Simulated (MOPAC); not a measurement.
**BNH6 (SMILES [BH3-][NH3+]): PM6-D3**

Aim: the adiabatic ionisation energy of BNH6 at PM6-D3, from 2 runs. 

The results are computed with MOPAC 23.2.5.

6 further runs of the same task are left out: 6 set aside as unsound or not needed.

### Step 1. The system as given

BNH6: 8 atoms, total charge 0, spin state singlet. As SMILES, `[BH3-][NH3+]`. All atoms were displaced at random from a relaxed shape. The run starts from this shape.

Bond lengths: B1–N2 1.645 Å, B1–H3 1.200 Å, B1–H4 1.240 Å, B1–H5 1.209 Å, N2–H6 1.017 Å, N2–H7 1.001 Å, N2–H8 1.001 Å. Some angles: B1–N2–H6 110.7°, B1–N2–H7 110.8°, B1–N2–H8 112.5°, N2–B1–H3 105.1°, N2–B1–H4 104.5°, N2–B1–H5 105.6°, H6–N2–H7 108.0°, H6–N2–H8 107.6°, H7–N2–H8 107.0°, H3–B1–H4 112.0°.

### Step 2. A structure relaxation at PM6-D3

bh6n.mop reads:

```
PM6-D3 EF CYCLES=300 GNORM=0.02 BONDS DISP MULLIK AUX(PRECISION=6) T=10M THREADS=1
job BH6N
[BH3-][NH3+]
B     -0.177179     0.250247    -0.787224
N      0.207445    -0.260557     0.728471
H     -0.084104    -0.726096    -1.479140
H     -1.349774     0.643229    -0.694684
H      0.603688     1.137874    -1.038123
H      0.143803     0.506098     1.393034
H      1.142622    -0.617441     0.756888
H     -0.394851    -0.992021     1.051394
```

The run is started by

```bash
$ mopac bh6n.mop
```

bh6n.out:

```text
MOPAC v23.2.5
PM6-D3 CALCULATION RESULTS
[...]
 *  GNORM      - EXIT WHEN GRADIENT NORM DROPS BELOW 0.020
[...]
           Empirical Formula: H6 N B  =     8 atoms
      MOLECULAR POINT GROUP   :   C3v
[...]
 CYCLE:     1 TIME:   0.008 TIME LEFT: 10.00M  GRAD.:    51.553 HEAT: -16.66968
[...]
 CYCLE:    18 TIME:   0.000 TIME LEFT: 10.00M  GRAD.:     0.016 HEAT: -19.04286
[...]
     SCF FIELD WAS ACHIEVED
[...]
                              SUM =        -19.04286 KCAL/MOL = FINAL HEAT OF FORMATION
          TOTAL ENERGY            =       -317.10691 EV
          ELECTRONIC ENERGY       =       -889.59467 EV
          CORE-CORE REPULSION     =        572.48776 EV
          COSMO AREA              =         76.05 SQUARE ANGSTROMS
          COSMO VOLUME            =         56.83 CUBIC ANGSTROMS
          GRADIENT NORM           =          0.01622          =       0.00574 PER ATOM
          IONIZATION POTENTIAL    =         10.301700 EV
          HOMO LUMO ENERGIES (EV) =        -10.302  1.605
          NO. OF FILLED LEVELS    =          7
          MOLECULAR WEIGHT        =         30.8641         POINT GROUP:  C3v
[...]
                             CARTESIAN COORDINATES
   1    B       -0.176469144     0.233839627    -0.734107252
   2    N        0.206804718    -0.253345719     0.720140748
   3    H       -0.082651183    -0.690892454    -1.488011420
   4    H       -1.301679806     0.641367365    -0.720500072
   5    H        0.574137066     1.107601114    -1.058907661
   6    H        0.135909759     0.521490028     1.374084676
   7    H        1.159702978    -0.606794239     0.726214102
   8    H       -0.423972674    -0.994278175     1.013588888
           Empirical Formula: H6 N B  =     8 atoms
      MOLECULAR POINT GROUP   :   C3v
[...]
              NET ATOMIC CHARGES AND DIPOLE CONTRIBUTIONS
  ATOM NO.   TYPE          CHARGE      No. of ELECS.   s-Pop       p-Pop
    1          B          -0.924928        3.9249     1.11579     2.80914
    2          N          -0.043425        5.0434     1.38424     3.65918
    3          H           0.109194        0.8908     0.89081
    4          H           0.109216        0.8908     0.89078
    5          H           0.109237        0.8908     0.89076
    6          H           0.213573        0.7864     0.78643
    7          H           0.213561        0.7864     0.78644
    8          H           0.213572        0.7864     0.78643
 DIPOLE           X         Y         Z       TOTAL
 POINT-CHG.     1.210    -1.538     4.591     4.991
 HYBRID         0.217    -0.276     0.823     0.895
 SUM            1.427    -1.814     5.415     5.886
[...]
 * JOB ENDED NORMALLY *
[...]
```

Run time: 0.08 s. Hardware: 1 thread of Arm Neoverse N1, shared host.

The path in brief:

| step | energy from the first frame kept (eV) | largest force (eV/Å) |
| --- | --- | --- |
| 0 | 0.0000 | 1.4681 |
| 1 | -0.0447 | 1.5141 |
| 2 | -0.0816 | 0.9726 |
| 3 | -0.0844 | 0.7687 |
| 4 | -0.0977 | 0.4351 |
| 5 | -0.0992 | 0.4197 |
| 6 | -0.1020 | 0.1669 |
| 7 | -0.1024 | 0.0665 |
| 8 | -0.1026 | 0.0382 |
| 9 | -0.1028 | 0.0489 |
| 10 | -0.1029 | 0.0172 |
| 11 | -0.1029 | 0.0068 |
| 12 | -0.1029 | 0.0040 |
| 13 | -0.1029 | 0.0018 |
| 14 | -0.1029 | 0.0012 |
| 15 | -0.1029 | 0.0009 |
| 16 | -0.1029 | 0.0004 |
| 17 | -0.1029 | 0.0004 |

After the run. Bond lengths: B1–N2 1.581 Å, B1–H3 1.197 Å, B1–H4 1.197 Å, B1–H5 1.197 Å, N2–H6 1.016 Å, N2–H7 1.016 Å, N2–H8 1.016 Å. Some angles: B1–N2–H6 109.9°, B1–N2–H7 109.9°, B1–N2–H8 109.9°, N2–B1–H3 108.8°, N2–B1–H4 108.8°, N2–B1–H5 108.8°, H6–N2–H7 109.1°, H6–N2–H8 109.1°, H7–N2–H8 109.1°, H3–B1–H4 110.1°.

### Step 3. The doublet cation: a structure relaxation at PM6-D3

bh6n.mop reads:

```
DOUBLET UHF CYCLES=300 CHARGE=1 GNORM=0.05 DISP PM6-D3 AUX(PRECISION=6) THREADS=1
BH6N optimise

B     -0.176469 1     0.233840 1    -0.734107 1
N      0.206805 1    -0.253346 1     0.720141 1
H     -0.082651 1    -0.690892 1    -1.488011 1
H     -1.301680 1     0.641367 1    -0.720500 1
H      0.574137 1     1.107601 1    -1.058908 1
H      0.135910 1     0.521490 1     1.374085 1
H      1.159703 1    -0.606794 1     0.726214 1
H     -0.423973 1    -0.994278 1     1.013589 1
```

The run is started by

```bash
$ mopac bh6n.mop
```

bh6n.out, shortened:

```text
MOPAC v23.2.5
PM6-D3 CALCULATION RESULTS
[...]
 *  GNORM      - EXIT WHEN GRADIENT NORM DROPS BELOW 0.050
[...]
           Empirical Formula: H6 N B  =     8 atoms
      MOLECULAR POINT GROUP   :   C3v
[...]
 CYCLE:     1 TIME:   0.008 TIME LEFT:  2.00D  GRAD.:   141.805 HEAT:  213.9135
[...]
 CYCLE:    60 TIME:   0.000 TIME LEFT:  2.00D  GRAD.:     0.033 HEAT:  160.6848
[...]
     SCF FIELD WAS ACHIEVED
[...]
                              SUM =        160.68481 KCAL/MOL = FINAL HEAT OF FORMATION
          TOTAL ENERGY            =       -309.31389 EV
          ELECTRONIC ENERGY       =       -867.38755 EV
          CORE-CORE REPULSION     =        558.07367 EV
          COSMO AREA              =         79.38 SQUARE ANGSTROMS
          COSMO VOLUME            =         60.02 CUBIC ANGSTROMS
          GRADIENT NORM           =          0.03280          =       0.01160 PER ATOM
          IONIZATION POTENTIAL    =         13.691566 EV
          ALPHA SOMO LUMO (EV)    =        -13.692 -5.144
          BETA  SOMO LUMO (EV)    =        -17.866 -5.569
          NO. OF ALPHA ELECTRONS  =          7
          NO. OF BETA  ELECTRONS  =          6
          MOLECULAR WEIGHT        =         30.8641         POINT GROUP:  C1
[...]
                             CARTESIAN COORDINATES
[...]
              NET ATOMIC CHARGES AND DIPOLE CONTRIBUTIONS
  ATOM NO.   TYPE          CHARGE      No. of ELECS.   s-Pop       p-Pop
    1          B           0.071570        2.9284     1.29040     1.63803
    2          N          -0.224271        5.2243     1.43512     3.78915
    3          H           0.137759        0.8622     0.86224
    4          H           0.067589        0.9324     0.93241
    5          H           0.157595        0.8424     0.84240
    6          H           0.276390        0.7236     0.72361
    7          H           0.258128        0.7419     0.74187
    8          H           0.255239        0.7448     0.74476
 DIPOLE           X         Y         Z       TOTAL
 POINT-CHG.     0.920    -0.896    -0.089     1.288
 HYBRID         0.349    -0.969     0.239     1.057
 SUM            1.270    -1.865     0.150     2.261
[...]
                    (S**2)  =    0.751106
[...]
 * JOB ENDED NORMALLY *
[...]
```

It took 0.2 s on 1 thread of Arm Neoverse N1, shared host.

The path in brief:

| step | energy from the first frame kept (eV) | largest force (eV/Å) |
| --- | --- | --- |
| 0 | 0.0000 | 4.9103 |
| 3 | -0.7536 | 0.9917 |
| 6 | -1.2557 | 1.3198 |
| 9 | -2.0075 | 2.1745 |
| 12 | -2.1788 | 0.4839 |
| 15 | -2.2598 | 0.2010 |
| 18 | -2.2828 | 0.1840 |
| 21 | -2.2916 | 0.4186 |
| 24 | -2.2975 | 0.2630 |
| 27 | -2.3019 | 0.1203 |
| 30 | -2.3033 | 0.0247 |
| 33 | -2.3035 | 0.0189 |
| 36 | -2.3037 | 0.0329 |
| 39 | -2.3049 | 0.0457 |
| 42 | -2.3068 | 0.0369 |
| 45 | -2.3076 | 0.0444 |
| 48 | -2.3078 | 0.0740 |
| 51 | -2.3081 | 0.0061 |
| 54 | -2.3082 | 0.0054 |
| 57 | -2.3082 | 0.0042 |
| 59 | -2.3082 | 0.0006 |

After the run. Bond lengths: B1–N2 1.573 Å, B1–H4 1.188 Å, N2–H6 1.041 Å, N2–H7 1.030 Å, N2–H8 1.033 Å, H3–H5 0.825 Å. Angles: B1–N2–H6 105.3°, B1–N2–H7 113.3°, B1–N2–H8 116.3°, N2–B1–H4 117.8°, H6–N2–H7 106.7°, H6–N2–H8 106.8°, H7–N2–H8 107.8°.

### Step 4. Results

Level: PM6-D3.

| quantity | value |
| --- | --- |
| run 1, PM6-D3: total energy at the end | -11.65346 Eh |
| run 1, PM6-D3: dipole moment | 5.89 D |
| run 1, PM6-D3: HOMO energy | -10.30 eV |
| run 1, PM6-D3: LUMO energy | 1.60 eV |
| run 1, PM6-D3: HOMO–LUMO gap | 11.91 eV |
| run 1, PM6-D3: dispersion energy | -2.85 kJ/mol |
| run 1, PM6-D3: heat of formation | -19.0 kcal/mol |
| doublet cation: total energy at the end | -11.36708 Eh |
| doublet cation: HOMO energy (over α and β) | -13.69 eV |
| doublet cation: LUMO energy (over α and β) | -5.57 eV |
| doublet cation: dispersion energy | -2.78 kJ/mol |
| doublet cation: heat of formation | 160.7 kcal/mol |
| doublet cation: ⟨S²⟩ | 0.751 |
| adiabatic ionisation energy (to the doublet cation, no zero-point term) | 7.794 eV |

**Reading.** The adiabatic ionisation energy (to the doublet cation, no zero-point term) is 7.79 eV (752 kJ/mol). The second species lost a bond as it relaxed, so this leads to another structure. The optimisation (run 1, PM6-D3) took 17 steps and changed the energy by -0.103 eV. The optimisation (doublet cation) took 59 steps and changed the energy by -2.308 eV. Bonds broke or formed on the way.
